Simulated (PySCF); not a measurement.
Homolysis of single bonds, series allyl-X. Isolated molecules, 0 K electronic values unless said otherwise. One relaxed conformer stands for each flexible species; it need not be the lowest. Strings in code marks are SMILES. All members: neutral, multiplicity 1. Level: B3LYP-D3(BJ)/def2-TZVP // PBE0-D4/def2-TZVP (PySCF), beside PBE-D3(BJ)/def2-TZVP // PBE0-D4/def2-TZVP (PySCF) at the same geometries. B3LYP has the VWN-RPA correlation part, as in Gaussian.  Orbital energies are measured against the vacuum level.

| species | HOMO, PBE (eV) | HOMO, B3LYP-D3(BJ) (eV) |
|---|---|---|
| `C=CCC#N` (C–C–C–C torsion 124°) | -7.13 | -8.05 |
| `[C-]#[N+]CC=C` (N–C–C–C torsion 127°) | -6.96 | -8.04 |
| `C=CCC` (C–C–C–C torsion 120°) | -6.25 | -7.15 |
| `C=CCCC` (C–C–C–C torsion 120°, C–C–C–C torsion -65°) | -6.23 | -7.13 |
| `C=CCCO` | -6.07 | -7.36 |
| `C=C[CH2][GeH3]` (C–C–C–Ge torsion 107°) | -6.03 | -6.89 |
| `C=CCOC` (C–C–C–O torsion -130°, C–C–O–C torsion -177°) | -5.86 | withheld |
| `C=CC[SeH]` (C–C–C–Se torsion -114°, C–C–Se–H torsion -71°) | -5.38 | -6.30 |

### Question
Fit y = a + b·x, y being the HOMO at the first level, to the 7 complete rows by least squares, with x = the PBE value in eV. Give a, b and the rms residual, and predict the withheld value.

### Answer
Means of the 7 rows: x̄ = -6.2929, ȳ = -7.2743 eV. Σ(x − x̄)² = 2.1037 and Σ(x − x̄)(y − ȳ) = 2.1459, so b = 1.020 and a = ȳ − b·x̄ = -0.856 eV. The rms residual is 0.141 eV. At x = -5.86 the line gives -6.83 eV. The run for `C=CCOC` (C–C–C–O torsion -130°, C–C–O–C torsion -177°) gave -7.16 eV, so the line is off by 0.33 eV, more than twice the rms residual.

Codes: PySCF.
